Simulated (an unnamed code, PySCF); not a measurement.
Wanted: the gas-phase enthalpy of formation of NC1CCCC1 at 298 K. Reaction (SMILES): NC1CCCC1 + 6 C (CH4) → 5 CC (C2H6) [ethane] + CN (CH5N); bond separation energy.

Each molecule is optimised on its own at B3LYP-D3(BJ)/def2-TZVP (unnamed code), one conformer each, not searched for the lowest. Valence correlation only, unless marked. UHF or UKS for open shells. Spin-orbit coupling is left out. No relativistic terms. CBS(X,Y): correlation extrapolated as X^-3; Hartree-Fock from the larger set. [CCSD(T)-MP2]/basis is that difference in the basis named. Thermal terms are rigid-rotor harmonic-oscillator values from B3LYP-D3(BJ) frequencies (PySCF) at 298.15 K and 1 atm. 1 Eh = 627.5095 kcal/mol. PBE is always shown; the other two functionals were drawn at random. The atomisation route leaves out scalar relativity and anharmonic zero-point terms, the atoms' spin-orbit terms, and in the frozen-core level the core correlation. Atomic data: G2/97 table in ASE.

Tabulated enthalpies of formation of the partners: C (CH4) -17.8 kcal/mol, ATcT 1.112; CC (C2H6) -20.0 kcal/mol, ATcT 1.112; CN (CH5N) -5.0 kcal/mol, ATcT 1.112. G2/97 and CRC values are older and not checked against later work.

```
level                                                       computed ΔH of the reaction (kcal/mol)  ΔHf by atomisation and measured atoms (kcal/mol)
----------------------------------------------------------  --------------------------------------  ------------------------------------------------
PBE/def2-TZVPD (unnamed code)                                                                       10.0                                             -38.4
PBE0-D4/def2-TZVPD (unnamed code + dftd4)                                                           11.4                                             -25.1
wB97X-V/def2-TZVPD (unnamed code)                                                                   11.8                                             -14.9
RI-MP2/CBS(cc-pVTZ,cc-pVQZ)+[CCSD(T)-MP2]/cc-pVTZ (unnamed code)                                    13.7                                             -11.2
```

Question: Derive ΔHf from the reaction at each level, and compare how far the levels part by the two routes.

Answer: 
The partners sum to 1.8 kcal/mol (products minus other reactants), so ΔHf = (1.8 - ΔH):
- PBE/def2-TZVPD: -8.2; errors +4.9 by the reaction, -25.3 by atomisation
- PBE0-D4/def2-TZVPD: -9.6; errors +3.5 by the reaction, -12.0 by atomisation
- wB97X-V/def2-TZVPD: -10.0; errors +3.1 by the reaction, -1.8 by atomisation
- RI-MP2/CBS(cc-pVTZ,cc-pVQZ)+[CCSD(T)-MP2]/cc-pVTZ: -11.9; errors +1.2 by the reaction, +1.9 by atomisation
All levels span 3.7 kcal/mol by the reaction and 27.2 by atomisation; without PBE they span 2.3 and 13.9. The errors are against the measured -13.1 kcal/mol (CRC Handbook).
